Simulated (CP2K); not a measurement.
# C4H8O (butyraldehyde) at revPBE-D3(BJ)/TZV2P-MOLOPT-PBE-GTH (core potential)

What is the energy change on altering one bond length of C4H8O (butyraldehyde) at revPBE-D3(BJ)/TZV2P-MOLOPT-PBE-GTH (core potential)? 

The calculation is run with CP2K 2026.2.

1 further run of the same task is left out (set aside as unsound or not needed).

### Step 1. The molecule

C4H8O has 13 atoms, charge 0, and is taken as a singlet. SMILES: `CCCC=O`. The shape is that of a PBE0-D4/def2-TZVP optimisation. This is one conformer, not always the lowest.

Bond lengths: C1–C2 1.520 Å, C2–C3 1.518 Å, C3–C4 1.499 Å, C4–O5 1.201 Å, C1–H6 1.092 Å, C1–H7 1.094 Å, C1–H8 1.091 Å, C2–H9 1.094 Å, C2–H10 1.094 Å, C3–H11 1.099 Å, C3–H12 1.099 Å, C4–H13 1.113 Å. Some angles: C1–C2–C3 113.0°, C2–C3–C4 115.1°, C3–C4–O5 125.2°, C1–C2–H9 109.7°, C1–C2–H10 109.6°, C3–C2–H9 108.7°, C3–C2–H10 108.7°, C2–C1–H6 111.1°, C2–C1–H7 111.1°, C2–C1–H8 111.1°.

### Step 2. The energy at revPBE-D3(BJ)/TZV2P-MOLOPT-PBE-GTH (core potential)

Input file molecule.inp:

```
&GLOBAL
    PROJECT molecule
    RUN_TYPE ENERGY
    PRINT_LEVEL MEDIUM
&END GLOBAL

&FORCE_EVAL
    METHOD QUICKSTEP
    &DFT
        BASIS_SET_FILE_NAME BASIS_MOLOPT_UZH
        POTENTIAL_FILE_NAME POTENTIAL_UZH
        &QS
            METHOD GPW
            EPS_DEFAULT 1.0E-10
        &END QS
        &MGRID
            CUTOFF 400
            REL_CUTOFF 50
            NGRIDS 4
        &END MGRID
        &POISSON
            PERIODIC NONE
            POISSON_SOLVER MULTIPOLE
        &END POISSON
        &SCF
            SCF_GUESS ATOMIC
            EPS_SCF 1.0E-06
            MAX_SCF 100
            ADDED_MOS 3
            &DIAGONALIZATION
                ALGORITHM STANDARD
            &END DIAGONALIZATION
            &MIXING
                METHOD DIRECT_P_MIXING
                ALPHA 0.4
            &END MIXING
        &END SCF
        &XC
            &XC_FUNCTIONAL
                &PBE
                    PARAMETRIZATION REVPBE
                &END PBE
            &END XC_FUNCTIONAL
            &VDW_POTENTIAL
                POTENTIAL_TYPE PAIR_POTENTIAL
                &PAIR_POTENTIAL
                    TYPE DFTD3(BJ)
                    PARAMETER_FILE_NAME dftd3.dat
                    REFERENCE_FUNCTIONAL revPBE
                    R_CUTOFF 15
                &END PAIR_POTENTIAL
            &END VDW_POTENTIAL
        &END XC
        &PRINT
            &MOMENTS
                PERIODIC F
                REFERENCE COM
                MAX_MOMENT 1
            &END MOMENTS
            &MO ON
                ENERGIES T
                OCCUPATION_NUMBERS T
                NDIGITS 6
                &EACH
                    QS_SCF 0
                &END EACH
                ADD_LAST NUMERIC
            &END MO
            &HIRSHFELD OFF
            &END HIRSHFELD
        &END PRINT
    &END DFT
    &SUBSYS
        &CELL
            ABC 10.7 10 11.2
            PERIODIC NONE
        &END CELL
        &COORD
            C      3.940200     5.346750     6.649450
            C      5.456400     5.442650     6.698150
            C      6.140700     4.553350     5.676250
            C      6.029100     5.015850     4.254350
            O      5.538700     6.053350     3.901350
            H      3.482000     5.987250     7.405950
            H      3.604600     4.322250     6.836250
            H      3.558800     5.656850     5.675150
            H      5.812100     5.169650     7.695950
            H      5.764500     6.477650     6.525650
            H      5.763500     3.522350     5.716150
            H      7.218000     4.461750     5.874950
            H      6.463600     4.317950     3.504050
        &END COORD
        &KIND C
            BASIS_SET TZV2P-MOLOPT-PBE-GTH-q4
            POTENTIAL GTH-PBE-q4
        &END KIND
        &KIND O
            BASIS_SET TZV2P-MOLOPT-PBE-GTH-q6
            POTENTIAL GTH-PBE-q6
        &END KIND
        &KIND H
            BASIS_SET TZV2P-MOLOPT-PBE-GTH-q1
            POTENTIAL GTH-PBE-q1
        &END KIND
    &END SUBSYS
&END FORCE_EVAL
```

Started as:

```console
$ OMP_NUM_THREADS=1 cp2k.psmp molecule.inp > molecule.out
```

Standard output:

```text
CP2K| version string:                                       CP2K version 2026.2
[...]
 GLOBAL| Method name                                                        CP2K
[...]
 GLOBAL| Run type                                                         ENERGY
[...]
 DFT| Spin restricted Kohn-Sham (RKS) calculation                            RKS
 DFT| Multiplicity                                                             1
[...]
 DFT| Charge                                                                   0
[...]
 FUNCTIONAL| PBE:
[...]
 QS| Method:                                                                 GPW
[...]
 QS| Density cutoff [a.u.]:                                                200.0
[...]
 QS| Relative density cutoff [a.u.]:                                        25.0
[...]
                             - Atoms:                                         13
[...]
                             - Spherical basis functions:                    257
[...]
 Number of electrons:                                                         30
[...]
     1 P_Mix/Diag. 0.40E+00    1.2     0.88569839       -43.0051541524 -4.30E+01
[...]
    15 DIIS/Diag.  0.35E-06    1.3     0.00000047       -43.6211260219 -1.75E-12
  *** SCF run converged in    15 steps ***
[...]
  Overlap energy of the core charge distribution:               0.00000278852398
  Self energy of the core charge distribution:               -106.11895920690753
  Core Hamiltonian energy:                                     32.74840573751084
  Hartree energy:                                              43.23392744059194
  Exchange-correlation energy:                                -13.46055419688776
  Dispersion energy:                                           -0.02394858472371
  Total energy:                                               -43.62112602189222
[...]
                     Mulliken Population Analysis
 #  Atom  Element  Kind  Atomic population                           Net charge
       1     C        1          3.837416                              0.162584
       2     C        1          3.614015                              0.385985
       3     C        1          3.697624                              0.302376
       4     C        1          3.458815                              0.541185
       5     O        2          6.585722                             -0.585722
       6     H        3          1.058265                             -0.058265
       7     H        3          1.081051                             -0.081051
       8     H        3          1.081607                             -0.081607
       9     H        3          1.139489                             -0.139489
      10     H        3          1.128831                             -0.128831
      11     H        3          1.121839                             -0.121839
      12     H        3          1.105349                             -0.105349
[...]
  Dipole moment [Debye]
    X=  0.9248047E+00 Y= -0.1954493E+01 Z=  0.1388429E+01  Total=      2.5696387
 ENERGY| Total FORCE_EVAL ( QS ) energy [hartree]            -43.621126021892223
[...]
```

Wall time 21 s (1 thread of Arm Neoverse V2, shared host); peak memory 0.94 GiB.

### Step 3. The distorted shape, same level

Input file molecule.xyz:

```xyz
13

C     -1.057042     1.072393     0.736880
C      0.459158     1.168293     0.785580
C      1.143458     0.278993    -0.236320
C      1.031858     0.741493    -1.658220
O      0.541458     1.778993    -2.011220
H     -1.515242     1.712893     1.493380
H     -1.392642     0.047893     0.923680
H     -1.438442     1.382493    -0.237420
H      0.814858     0.895293     1.783380
H      0.767258     2.203293     0.613080
H      0.464500    -1.576800    -0.164500
H      2.220758     0.187393    -0.037620
H      1.466358     0.043593    -2.408520
```

Edit molecule.inp of step 2 so:

```diff
@@ -7,3 +7,3 @@
 &FORCE_EVAL
-    METHOD QUICKSTEP
+    METHOD QS
     &DFT
@@ -11,2 +11,4 @@
         POTENTIAL_FILE_NAME POTENTIAL_UZH
+        CHARGE 0
+        MULTIPLICITY 1
         &QS
@@ -27,3 +29,3 @@
             EPS_SCF 1.0E-06
-            MAX_SCF 100
+            MAX_SCF 150
             ADDED_MOS 3
@@ -33,4 +35,5 @@
             &MIXING
-                METHOD DIRECT_P_MIXING
-                ALPHA 0.4
+                METHOD BROYDEN_MIXING
+                ALPHA 0.3
+                NBUFFER 8
             &END MIXING
@@ -74,20 +77,11 @@
         &CELL
-            ABC 10.7 10 11.2
+            ABC [angstrom] 10.7 10.8 11.2
             PERIODIC NONE
         &END CELL
-        &COORD
-            C      3.940200     5.346750     6.649450
-            C      5.456400     5.442650     6.698150
-            C      6.140700     4.553350     5.676250
-            C      6.029100     5.015850     4.254350
-            O      5.538700     6.053350     3.901350
-            H      3.482000     5.987250     7.405950
-            H      3.604600     4.322250     6.836250
-            H      3.558800     5.656850     5.675150
-            H      5.812100     5.169650     7.695950
-            H      5.764500     6.477650     6.525650
-            H      5.763500     3.522350     5.716150
-            H      7.218000     4.461750     5.874950
-            H      6.463600     4.317950     3.504050
-        &END COORD
+        &TOPOLOGY
+            COORD_FILE_NAME molecule.xyz
+            COORD_FILE_FORMAT XYZ
+            &CENTER_COORDINATES
+            &END CENTER_COORDINATES
+        &END TOPOLOGY
         &KIND C
```

Started as:

```console
$ OMP_NUM_THREADS=1 cp2k.psmp -i molecule.inp -o molecule.out
```

Standard output:

```text
CP2K| version string:                                       CP2K version 2026.2
[...]
 GLOBAL| Method name                                                        CP2K
[...]
 GLOBAL| Run type                                                         ENERGY
[...]
 DFT| Spin restricted Kohn-Sham (RKS) calculation                            RKS
 DFT| Multiplicity                                                             1
[...]
 DFT| Charge                                                                   0
[...]
 FUNCTIONAL| PBE:
[...]
 QS| Method:                                                                 GPW
[...]
 QS| Density cutoff [a.u.]:                                                200.0
[...]
 QS| Relative density cutoff [a.u.]:                                        25.0
[...]
                             - Atoms:                                         13
[...]
                             - Spherical basis functions:                    257
[...]
 Number of electrons:                                                         30
[...]
     1 NoMix/Diag. 0.30E+00    1.2     0.87284646       -42.8904176491 -4.29E+01
[...]
    24 Broy./Diag. 0.30E+00    1.7     0.00000031       -43.5112054984 -2.15E-06
  *** SCF run converged in    24 steps ***
[...]
  Overlap energy of the core charge distribution:               0.00000253331433
  Self energy of the core charge distribution:               -106.11895920690753
  Core Hamiltonian energy:                                     32.37361070239078
  Hartree energy:                                              43.54944498552928
  Exchange-correlation energy:                                -13.29015590820442
  Dispersion energy:                                           -0.02514860448567
  Total energy:                                               -43.51120549836323
[...]
                     Mulliken Population Analysis
 #  Atom  Element  Kind  Atomic population                           Net charge
       1     C        1          3.824487                              0.175513
       2     C        1          3.667873                              0.332127
       3     C        1          3.805700                              0.194300
       4     C        1          3.503995                              0.496005
       5     O        2          6.576550                             -0.576550
       6     H        3          1.062728                             -0.062728
       7     H        3          1.060862                             -0.060862
       8     H        3          1.076570                             -0.076570
       9     H        3          1.122033                             -0.122033
      10     H        3          1.113787                             -0.113787
      11     H        3          1.032693                             -0.032693
      12     H        3          1.086536                             -0.086536
[...]
  Dipole moment [Debye]
    X=  0.9975549E+00 Y= -0.8968350E+00 Z=  0.1455398E+01  Total=      1.9792955
 ENERGY| Total FORCE_EVAL ( QS ) energy [hartree]            -43.511205498363232
[...]
```

Run time: 42 s. Hardware: 1 thread of Arm Neoverse V2, shared host; peak memory 1.8 GiB.

### Step 4. Results

Level: revPBE-D3(BJ)/TZV2P-MOLOPT-PBE-GTH (core potential).

| quantity | value |
| --- | --- |
| first shape: total energy | -43.62113 Eh |
| first shape: dipole moment | 2.57 D |
| first shape: HOMO energy | -5.73 eV |
| first shape: LUMO energy | -1.69 eV |
| first shape: HOMO–LUMO gap | 4.03 eV |
| first shape: dispersion energy | -62.88 kJ/mol |
| distorted shape: total energy | -43.51121 Eh |
| distorted shape: dipole moment | 1.98 D |
| distorted shape: HOMO energy | -5.96 eV |
| distorted shape: LUMO energy | -3.37 eV |
| distorted shape: HOMO–LUMO gap | 2.60 eV |
| distorted shape: dispersion energy | -66.03 kJ/mol |
| energy change with the C3–H11 bond stretched from 1.099 to 1.977 Å | 2.991 eV |

What this shows: One bond (distorted shape) is far stretched, which a spin-restricted single reference describes badly; a broken-symmetry solution may lie lower. With the C3–H11 bond stretched from 1.099 to 1.977 Å the energy rises by 2.99 eV (69 kcal/mol). The first shape isn't relaxed at this level, so the change isn't measured from a minimum. A restricted reference can't describe the breaking bond well at this length.
